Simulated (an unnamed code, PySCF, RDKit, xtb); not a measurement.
**CHOS+: a search for the lowest isomer**

Task: start from the formula CHOS+ (charge +1), draw up candidate structures, narrow them down in stages, and characterise the one that lies lowest at 400 K.

Plan: many cheap relaxations first (GFN2-xTB), then density-functional screening, relaxation at PBE0-D4/def2-TZVP, vibrations and a final energy. The numbers are computed, not measured.

7 further runs of the same task are left out: 7 set aside as unsound or not needed.

## (1) Candidates

All bonding patterns within simple valence rules are listed by program: one Lewis structure each, at most two rings and one unusual centre or charged pair. O–O, O–halogen and N–halogen bonds and N–N–N chains are not drawn. That gives 8 candidates.

| label | SMILES | spin |
| --- | --- | --- |
| c100 | [C+]1=[SH]O1 | singlet |
| c180 | OC#[S+] | singlet |
| c349 | [CH+]=[O+][S-] | singlet |
| c456 | [C+]#[SH]=O | singlet |
| c511 | [C+]#SO | singlet |
| c773 | [CH+]=S=O | singlet |
| c843 | O=C=[SH+] | singlet |
| c989 | C1=[S+]O1 | singlet |

Candidates are built by distance geometry, with a force field where one applies, in up to four conformers (letters a to d). 10 starts with atoms placed at random are added, to find patterns that the rules miss.

## (2) First filter: tight binding

All 18 starts are relaxed the same way. One of them, c153 (atoms placed at random), in full:

Contents of start.xyz:

```xyz
4
c153
C     -0.832580    -1.673090    -0.455410
O      0.937780     0.925070    -0.624510
S     -0.261630     0.615210    -1.458060
H      0.202720    -0.223750    -0.338810
```

Launch:

```bash
$ xtb start.xyz --gfn 2 --opt --chrg 1
```

Standard output, shortened:

```text
* xtb version 6.7.1
[...]
          :  # basis functions                  19          :
[...]
          :  # electrons                        16          :
[...]
          :  Hamiltonian                  GFN2-xTB          :
[...]
          :  net charge                          1          :
          :  unpaired electrons                  0          :
[...]
   *** convergence criteria satisfied after 29 iterations ***
[...]
   *** GEOMETRY OPTIMIZATION CONVERGED AFTER 19 ITERATIONS ***
[...]
   *** convergence criteria satisfied after 3 iterations ***
[...]
         ::                     SUMMARY                     ::
         :::::::::::::::::::::::::::::::::::::::::::::::::::::
         :: total energy              -9.363886901516 Eh    ::
         :: gradient norm              0.000775658702 Eh/a0 ::
         :: HOMO-LUMO gap              2.255447400720 eV    ::
         ::.................................................::
         :: SCC energy                -9.430927579120 Eh    ::
         :: -> isotropic ES            0.142365535595 Eh    ::
         :: -> anisotropic ES         -0.001565661180 Eh    ::
         :: -> anisotropic XC          0.005238518337 Eh    ::
         :: -> dispersion             -0.001301462783 Eh    ::
         :: repulsion energy           0.067040677604 Eh    ::
         :: add. restraining           0.000000000000 Eh    ::
         :: total charge               1.000000000000 e     ::
         :::::::::::::::::::::::::::::::::::::::::::::::::::::
[...]
         8        2.0000           -0.6646382             -18.0857 (HOMO)
         9                         -0.5817521             -15.8303 (LUMO)
[...]
     #   Z          covCN         q      C6AA      α(0)
     1   6 C        2.756     0.150    24.729     8.143
     2   8 O        1.679    -0.112    16.020     5.404
     3  16 S        1.800     0.733   114.653    18.023
     4   1 H        0.925     0.229     0.962     1.534
[...]
     #   Z sym  total        # sym  WBO       # sym  WBO       # sym  WBO
 ---------------------------------------------------------------------------
     1   6 C    3.844 --     3 S    1.540     2 O    1.397     4 H    0.907
     2   8 O    2.450 --     1 C    1.397     3 S    1.043
     3  16 S    2.614 --     1 C    1.540     2 O    1.043
     4   1 H    0.948 --     1 C    0.907
 ---------------------------------------------------------------------------
[...]
molecular dipole:
                 x           y           z       tot (Debye)
 q only:       -1.044       0.055      -2.498
   full:       -0.933      -0.006      -2.351       6.430
molecular quadrupole (traceless):
[...]
          | TOTAL ENERGY               -9.363886901516 Eh   |
          | GRADIENT NORM               0.000775658702 Eh/α |
          | HOMO-LUMO GAP               2.255447400720 eV   |
           -------------------------------------------------
[...]
```

## (3) What the search left

18 of the 18 relaxations converged; 12 ended on a minimum already found. 6 distinct structures remain:

| label | start | SMILES after | spin | energy (kcal/mol) | note |
| --- | --- | --- | --- | --- | --- |
| c180a | drawn | OC#[S+] | singlet | 0.0 |  |
| c959 | random and drawn | O=C=[SH+] | singlet | 8.0 |  |
| c349a | drawn and random | C1=[S+]O1 | singlet | 47.7 | bonds changed |
| c684 | random and drawn | [C]1[O][SH]1 ‡ | singlet | 79.7 |  |
| c511a | drawn and random | [C-]1=[S+][OH+]1 | singlet | 85.8 | bonds changed |
| c773a | drawn | [CH+]=S=O | singlet | 91.8 |  |

‡ marks the bonded skeleton alone, with all bonds drawn single: no Lewis structure was assigned that passes a check against the bond lengths.

## (4) Screening with a density functional

A choice of the minima (the low ones first, few conformers of a pattern, up to a cap) and the lowest that fell apart get a single point at r2SCAN-D4/def2-SVP on the tight-binding geometry, and one at HF/STO-3G for comparison. The lowest singlets are also tried as triplets at the same geometry (label ending in t). The first, c180a:

Contents of input.yaml:

```yaml
crystal:
  periodic: [false, false, false]
  atoms:
    - {symbol: C, position_ang: [-0.397877, -1.000928, -0.345407]}
    - {symbol: O, position_ang: [0.180921, -0.747197, -1.392431]}
    - {symbol: S, position_ang: [-0.952958, -1.357816, 1.009312]}
    - {symbol: H, position_ang: [-0.224732, -0.406541, -2.216364]}
basis:
  gaussian:
    orbitals: def2-SVP
hamiltonian:
  xc: r2scan
  dispersion: d4
scf:
  lower_state_search: off
total_charge: 1
```

Launch:

```bash
$ dft run input.yaml --threads 1 --pin off --max-ram 2610MiB --events-out events.jsonl --progress --plain --runs-dir runs
```

Standard output, shortened:

```text
Warning: RAYON_NUM_THREADS=1 ignored (pool sized by the plan → 1); use --threads N
Functional definition: r2SCAN
  name "r2SCAN"
[...]
564 factors; their error is unknown
[...]
mean field -13918.14386128 eV, -511.4823528453 hartree, gradient 4.0e-6 eV, S^2 0.000000; 0 other end points of the search recorded, 0 dependent functions left out
reference -13918.14386620 eV, -511.4823530262 hartree; 15, 15 occupied and 36, 36 virtual orbitals, 564 factors
Total energy: -13918.15443953 eV, -511.4827415889 hartree
Checks for a lower state left out: stability, starts, cluster_reference, orbital_swaps, neighbouring_geometries, increment
```

Wall time 2.2 s (1 thread of AMD EPYC (Zen 3), shared host).

Relative energies in kcal/mol, each column from its lowest structure that stays in one piece:

| label | SMILES | spin | GFN2-xTB | HF/STO-3G | r2SCAN-D4/def2-SVP |
| --- | --- | --- | --- | --- | --- |
| c959 | O=C=[SH+] | singlet | 8.0 | 0.0 | 0.0 |
| c180a | OC#[S+] | singlet | 0.0 | 8.0 | 0.2 |
| c349a | C1=[S+]O1 | singlet | 47.7 | 62.0 | 60.2 |
| c684 | [C]1[O][SH]1 ‡ | singlet | 79.7 | 80.4 | 89.1 |
| c349at | C1=[S+]O1 | triplet | – | – | 96.8 |
| c180at | OC#[S+] | triplet | – | – | 101.8 |
| c959t | O=C=[SH+] | triplet | – | – | 110.9 |

‡ marks the bonded skeleton alone, with all bonds drawn single: no Lewis structure was assigned that passes a check against the bond lengths.

## (5) Refinement at PBE0-D4/def2-TZVP

3 candidates are relaxed at PBE0-D4/def2-TZVP (chosen among the lowest in one piece). The first, c959:

Contents of input.yaml:

```yaml
crystal:
  periodic: [false, false, false]
  atoms:
    - {symbol: C, position_ang: [-0.025491, 0.754841, 0.435670]}
    - {symbol: O, position_ang: [0.087950, 1.663122, 1.090132]}
    - {symbol: S, position_ang: [-0.139345, -0.486672, -0.592554]}
    - {symbol: H, position_ang: [-0.709555, -1.298131, 0.340721]}
basis:
  gaussian:
    orbitals: def2-TZVP
total_charge: 1
magnetization:
  spin_polarized: false
  initial_magnetization: 0
hamiltonian:
  xc: {name: PBE0}
  dispersion: d4
scf:
  lower_state_search: off
relax:
  f_tol: 0.003
```

Launch:

```bash
$ dft run input.yaml --threads 1 --pin off --max-ram 2610MiB --events-out events.jsonl --progress --plain --runs-dir runs
```

Standard output:

```text
Warning: RAYON_NUM_THREADS=1 ignored (pool sized by the plan → 1); use --threads N
The last accepted step is kept in runs//last_step.txt (removed where the run ends without a failure and the disk answers)
Functional definition: PBE0
  name "PBE0"
  parameter a = 0.25
  parameter kappa = 0.804
  parameter beta = 0.06672455060314922
  exchange = (1 - a)*pbe_x(kappa = kappa, mu = beta*pi^2/3) + a*exact_x
  correlation = pbe_c(beta = beta)
these checks for a lower state are left out or cut short: stability, starts, cluster_reference, orbital_swaps, neighbouring_geometries, increment
646 factors; their error is unknown
mean field evaluation 1: about -13908.6217 eV, gradient 7.9e1 eV
mean field evaluation 2: about -13833.3291 eV, gradient 2.0e2 eV
mean field evaluation 4: about -13919.4966 eV, gradient 2.6e1 eV
mean field evaluation 8: about -13920.7419 eV, gradient 1.6e-1 eV
mean field evaluation 16: about -13920.7762 eV, gradient 1.6e-4 eV
mean field -13920.77623260 eV, -511.5790907069 hartree, gradient 3.3e-6 eV, S^2 0.000000; 0 other end points of the search recorded, 0 dependent functions left out
the calculation of the forces begins
reference -13920.77625125 eV, -511.5790913924 hartree; 15, 15 occupied and 90, 90 virtual orbitals, 646 factors
relax step   1: F+E_penalty+E_count = -13920.81676171 eV  Δ(F+E_penalty+E_count) = +0.000e0 eV  max|allowed force component| = 9.958e-1 eV/Å  Δτ_max = 0.0000 Å  (16 SCF iters, accepted)
these checks for a lower state are left out or cut short: stability, starts, cluster_reference, orbital_swaps, neighbouring_geometries, increment
646 factors; their error is unknown
mean field -13920.78894760 eV, -511.5795579748 hartree, gradient 1.9e-6 eV, S^2 0.000000; 0 other end points of the search recorded, 0 dependent functions left out
the calculation of the forces begins
reference -13920.78896629 eV, -511.5795586616 hartree; 15, 15 occupied and 90, 90 virtual orbitals, 646 factors
relax step   2: F+E_penalty+E_count = -13920.82949191 eV  Δ(F+E_penalty+E_count) = -1.273e-2 eV  max|allowed force component| = 4.369e-1 eV/Å  Δτ_max = 0.0181 Å  (22 SCF iters, accepted)
these checks for a lower state are left out or cut short: stability, starts, cluster_reference, orbital_swaps, neighbouring_geometries, increment
646 factors; their error is unknown
mean field evaluation 32: about -13920.7941 eV, gradient 1.9e-6 eV
mean field -13920.79412266 eV, -511.5797481545 hartree, gradient 1.9e-6 eV, S^2 0.000000; 0 other end points of the search recorded, 0 dependent functions left out
the calculation of the forces begins
reference -13920.79414140 eV, -511.5797488434 hartree; 15, 15 occupied and 90, 90 virtual orbitals, 646 factors
relax step   3: F+E_penalty+E_count = -13920.83463139 eV  Δ(F+E_penalty+E_count) = -5.139e-3 eV  max|allowed force component| = 1.286e-1 eV/Å  Δτ_max = 0.0148 Å  (22 SCF iters, accepted)
[... 5 lines left out ...]
relax step   4: F+E_penalty+E_count = -13920.83476438 eV  Δ(F+E_penalty+E_count) = -1.330e-4 eV  max|allowed force component| = 4.243e-2 eV/Å  Δτ_max = 0.0017 Å  (23 SCF iters, accepted)
[... 5 lines left out ...]
relax step   5: F+E_penalty+E_count = -13920.83485074 eV  Δ(F+E_penalty+E_count) = -8.636e-5 eV  max|allowed force component| = 1.989e-2 eV/Å  Δτ_max = 0.0051 Å  (22 SCF iters, accepted)
[... 5 lines left out ...]
relax step   6: F+E_penalty+E_count = -13920.83486126 eV  Δ(F+E_penalty+E_count) = -1.053e-5 eV  max|allowed force component| = 5.843e-3 eV/Å  Δτ_max = 0.0025 Å  (23 SCF iters, accepted)
these checks for a lower state are left out or cut short: stability, starts, cluster_reference, orbital_swaps, neighbouring_geometries, increment
646 factors; their error is unknown
mean field -13920.79434318 eV, -511.5797562584 hartree, gradient 2.4e-6 eV, S^2 0.000000; 0 other end points of the search recorded, 0 dependent functions left out
the calculation of the forces begins
reference -13920.79436191 eV, -511.5797569470 hartree; 15, 15 occupied and 90, 90 virtual orbitals, 646 factors
relax step   7: F+E_penalty+E_count = -13920.83486299 eV  Δ(F+E_penalty+E_count) = -1.727e-6 eV  max|allowed force component| = 2.848e-4 eV/Å  Δτ_max = 0.0005 Å  (12 SCF iters, accepted)
Total energy: -13920.83488173 eV, -511.5812460227 hartree
Atom 0 at    -0.024894     0.755765     0.434712 Å, force    -0.000013     0.000023     0.000066 eV/Å
Atom 1 at     0.080923     1.651248     1.099565 Å, force    -0.000023    -0.000285    -0.000244 eV/Å
Atom 2 at    -0.137663    -0.502904    -0.616239 Å, force    -0.000013     0.000183     0.000250 eV/Å
Atom 3 at    -0.704807    -1.270950     0.355931 Å, force     0.000049     0.000078    -0.000072 eV/Å
Dipole moment:    -0.130189    -0.413353    -0.043526 e Å
Checks for a lower state left out: stability, starts, cluster_reference, orbital_swaps, neighbouring_geometries, increment
```

Run time: 27 s. Hardware: 1 thread of AMD EPYC (Zen 3), shared host.

Energy change by step (eV): 0.0000, -0.0127, -0.0179, -0.0180, -0.0181, -0.0181, -0.0181.

After the run. Bond lengths: C1–O2 1.120 Å, C1–S3 1.644 Å, S3–H4 1.363 Å. Angles: O2–C1–S3 176.4°, C1–S3–H4 90.2°.

## (6) Ranking at PBE0-D4/def2-TZVP

| label | spin | r2SCAN-D4/def2-SVP (kcal/mol) | PBE0-D4/def2-TZVP, relaxed (kcal/mol) | time |
| --- | --- | --- | --- | --- |
| c959 | singlet | 0.0 | 0.0 | 27 s |
| c180a | singlet | 0.2 | 2.7 | 22 s |
| c349a | singlet | 60.2 | 56.8 | 24 s |

c959: Bond lengths: C1–O2 1.120 Å, C1–S3 1.644 Å, S3–H4 1.363 Å. Angles: O2–C1–S3 176.4°, C1–S3–H4 90.2°.

c180a: Bond lengths: C1–O2 1.227 Å, C1–S3 1.494 Å, O2–H4 0.981 Å. Angles: O2–C1–S3 175.0°, C1–O2–H4 119.4°.

c349a: Bond lengths: C1–O2 1.247 Å, C1–S3 1.650 Å, C1–H4 1.093 Å. Angles: O2–C1–S3 79.8°, O2–C1–H4 132.4°, S3–C1–H4 147.7°. A long bond or contact: O2–S3 1.884 Å.

## (7) Harmonic analysis of the finalists

The lowest few in one piece go on as finalists. Harmonic vibrations at PBE0-D4/def2-TZVP test each finalist and give the zero-point energy and the thermal terms. The first, c959:

Contents of input.yaml:

```yaml
crystal:
  periodic: [false, false, false]
  atoms:
    - {symbol: C, position_ang: [-0.024894, 0.755765, 0.434712]}
    - {symbol: O, position_ang: [0.080923, 1.651248, 1.099565]}
    - {symbol: S, position_ang: [-0.137663, -0.502904, -0.616239]}
    - {symbol: H, position_ang: [-0.704807, -1.270950, 0.355931]}
basis:
  gaussian: {orbitals: def2-TZVP}
total_charge: 1
hamiltonian: {xc: pbe0, dispersion: d4}
scf: {lower_state_search: "off"}
phonons: {}
```

Launch:

```bash
$ dft run input.yaml --threads 1 --pin off --max-ram 2610MiB --events-out events.jsonl --progress --plain --runs-dir runs
```

Standard output, shortened:

```text
Warning: RAYON_NUM_THREADS=1 ignored (pool sized by the plan → 1); use --threads N
[... 2 set-up lines as earlier in the session ...]
[...]
646 factors; their error is unknown
[...]
mean field -13920.79434319 eV, -511.5797562588 hartree, gradient 4.0e-6 eV, S^2 0.000000; 0 other end points of the search recorded, 0 dependent functions left out
[...]
reference -13920.79436192 eV, -511.5797569472 hartree; 15, 15 occupied and 90, 90 virtual orbitals, 646 factors
[...]
646 factors; their error is unknown
mean field -13920.79404154 eV, -511.5797451735 hartree, gradient 2.1e-6 eV, S^2 0.000000; 0 other end points of the search recorded, 0 dependent functions left out
[...]
reference -13920.79406027 eV, -511.5797458618 hartree; 15, 15 occupied and 90, 90 virtual orbitals, 646 factors
[...]
646 factors; their error is unknown
[...]
646 factors; their error is unknown
mean field -13920.79432051 eV, -511.5797554253 hartree, gradient 2.1e-6 eV, S^2 0.000000; 0 other end points of the search recorded, 0 dependent functions left out
[...]
reference -13920.79433924 eV, -511.5797561137 hartree; 15, 15 occupied and 90, 90 virtual orbitals, 646 factors
Total energy: -13920.83488173 eV, -511.5812460229 hartree
Atom 0 at    -0.024894     0.755765     0.434712 Å, force    -0.000029    -0.000061     0.000025 eV/Å
Atom 1 at     0.080923     1.651248     1.099565 Å, force    -0.000011    -0.000205    -0.000195 eV/Å
Atom 2 at    -0.137663    -0.502904    -0.616239 Å, force    -0.000010     0.000184     0.000239 eV/Å
Atom 3 at    -0.704807    -1.270950     0.355931 Å, force     0.000050     0.000083    -0.000069 eV/Å
Dipole moment:    -0.130189    -0.413353    -0.043526 e Å
Vibrations: 408.97 480.31 742.65 973.01 2309.81 2584.05 cm⁻¹, zero-point energy 0.464866 eV
Checks for a lower state left out: stability, starts, cluster_reference, orbital_swaps, neighbouring_geometries, increment
```

Run time: 61 s. Hardware: 1 thread of AMD EPYC (Zen 3), shared host.

## (8) Zero-point energy and free-energy terms

At 400 K and 1 atm, ideal gas, rigid rotor and harmonic oscillator:

| label | SMILES | spin | point group | lowest mode (cm⁻¹) | zero-point (kcal/mol) | G − E (kcal/mol) |
| --- | --- | --- | --- | --- | --- | --- |
| c959 | O=C=[SH+] | singlet | Cs | 409 | 10.7 | -11.2 |
| c180a | OC#[S+] | singlet | Cs | 451 | 12.1 | -9.3 |
| c349a | C1=[S+]O1 | singlet | Cs | 550 | 11.7 | -10.3 |

## (9) The final energy

Single points at CCSD(T)/def2-TZVPP on the refined geometries decide the order.

c959, CCSD(T)/def2-TZVPP:

Edit input.yaml of step 7 so:

```diff
@@ -8,6 +8,7 @@
 basis:
-  gaussian: {orbitals: def2-TZVP}
+  gaussian:
+    orbitals: def2-TZVPP
 total_charge: 1
-hamiltonian: {xc: pbe0, dispersion: d4}
-scf: {lower_state_search: "off"}
-phonons: {}
+correlation:
+  method: ccsd_t
+  frozen_orbitals: {O: 1, C: 1, S: 5, H: 0}
```

Launch:

```bash
$ dft run input.yaml --threads 1 --pin off --max-ram 2610MiB --events-out events.jsonl --progress --plain --runs-dir runs
```

Standard output, shortened:

```text
Warning: RAYON_NUM_THREADS=1 ignored (pool sized by the plan → 1); use --threads N
Functional definition: HF
  name "HF"
[...]
721 factors; integrals over basis functions are off by at most 1.2e-3 eV
[...]
mean field -13893.89061420 eV, -510.5910624545 hartree, gradient 7.0e-6 eV, S^2 0.000000; 0 other end points of the search recorded, 0 dependent functions left out
7 core orbitals not correlated: weight in the atoms' cores, before any rotation towards them, 1.000 or more for the frozen orbitals, at most 0.000 for the correlated occupied ones
reference -13893.89061420 eV, -510.5910624545 hartree; 8, 8 occupied and 103, 103 virtual orbitals, 721 factors
second order -14.55688258 eV of doubles, -0.00000000 eV of singles
cycle   1  -14.28117953 eV  change    2.8e-1 eV  update   1.1e-1
[...]
cycle  10  -14.88272483 eV  change    1.8e-5 eV  update   9.7e-6
perturbative correction -0.76609691 eV, -0.0281535422 hartree
Total energy: -13909.53943594 eV, -511.1661460462 hartree
```

Wall time 12 s (1 thread of AMD EPYC (Zen 3), shared host); peak memory 0.4 GiB.

## (10) c180a at CCSD(T)/def2-TZVPP

Contents of input.yaml:

```yaml
basis:
  gaussian: {orbitals: def2-TZVPP}
crystal:
  periodic: [false, false, false]
  atoms:
    - {symbol: C, position_ang: [-0.367127, -1.002881, -0.351658]}
    - {symbol: O, position_ang: [0.225176, -0.753458, -1.396882]}
    - {symbol: S, position_ang: [-0.973736, -1.342140, 0.970978]}
    - {symbol: H, position_ang: [-0.278960, -0.414003, -2.167328]}
correlation: {method: ccsd_t, frozen_orbitals: {O: 1, C: 1, S: 5, H: 0}}
total_charge: 1
```

Launch:

```bash
$ dft run input.yaml --threads 1 --pin off --max-ram 2610MiB --events-out events.jsonl --progress --plain --runs-dir runs
```

Standard output, shortened:

```text
Warning: RAYON_NUM_THREADS=1 ignored (pool sized by the plan → 1); use --threads N
[... 2 set-up lines as earlier in the session ...]
[...]
720 factors; integrals over basis functions are off by at most 1.1e-3 eV
[...]
mean field -13893.60074086 eV, -510.5804098059 hartree, gradient 1.5e-6 eV, S^2 0.000000; 0 other end points of the search recorded, 0 dependent functions left out
7 core orbitals not correlated: weight in the atoms' cores, before any rotation towards them, 1.000 or more for the frozen orbitals, at most 0.000 for the correlated occupied ones
reference -13893.60074086 eV, -510.5804098059 hartree; 8, 8 occupied and 103, 103 virtual orbitals, 720 factors
second order -14.73624566 eV of doubles, -0.00000000 eV of singles
cycle   1  -14.40401553 eV  change    3.3e-1 eV  update   1.1e-1
[...]
cycle  10  -14.96477087 eV  change    2.5e-6 eV  update   4.9e-6
perturbative correction -0.81361606 eV, -0.0298998388 hartree
Total energy: -13909.37912780 eV, -511.1602548308 hartree
```

Wall time 11 s (1 thread of AMD EPYC (Zen 3), shared host); peak memory 0.4 GiB.

For c349a the log finds that unrestricted Hartree-Fock orbitals lie lower, a sign to watch the closed-shell reference there.

## (11) The ranking

Energies in kcal/mol from c959; G adds the thermal terms to the CCSD(T)/def2-TZVPP energy. The columns left of the relaxed level are at the tight-binding geometries.

| label | SMILES | spin | GFN2-xTB | HF/STO-3G | r2SCAN-D4/def2-SVP | PBE0-D4/def2-TZVP | HF/def2-TZVPP | MP2/def2-TZVPP | CCSD(T)/def2-TZVPP | G | share at equilibrium | T1 |
| --- | --- | --- | --- | --- | --- | --- | --- | --- | --- | --- | --- | --- |
| c959 | O=C=[SH+] | singlet | 0.0 | 0.0 | 0.0 | 0.0 | 0.0 | 0.0 | 0.0 | 0.0 | 99.9 % | 0.018 |
| c180a | OC#[S+] | singlet | -8.0 | 8.0 | 0.2 | 2.7 | 6.7 | 2.5 | 3.7 | 5.6 | 0.1 % | 0.017 |
| c349a | C1=[S+]O1 | singlet | 39.7 | 62.0 | 60.2 | 56.8 | 67.8 | 60.0 | 56.8 | 57.7 | < 0.1 % | 0.028 |

Lowest found: c959, `O=C=[SH+]`, a singlet of point group Cs. Bond lengths: C1–O2 1.120 Å, C1–S3 1.644 Å, S3–H4 1.363 Å. Angles: O2–C1–S3 176.4°, C1–S3–H4 90.2°.

```xyz
4

C    -0.0249    0.7558    0.4347
O     0.0809    1.6512    1.0996
S    -0.1377   -0.5029   -0.6162
H    -0.7048   -1.2710    0.3559
```

(Part 1 of 2 ends here.)
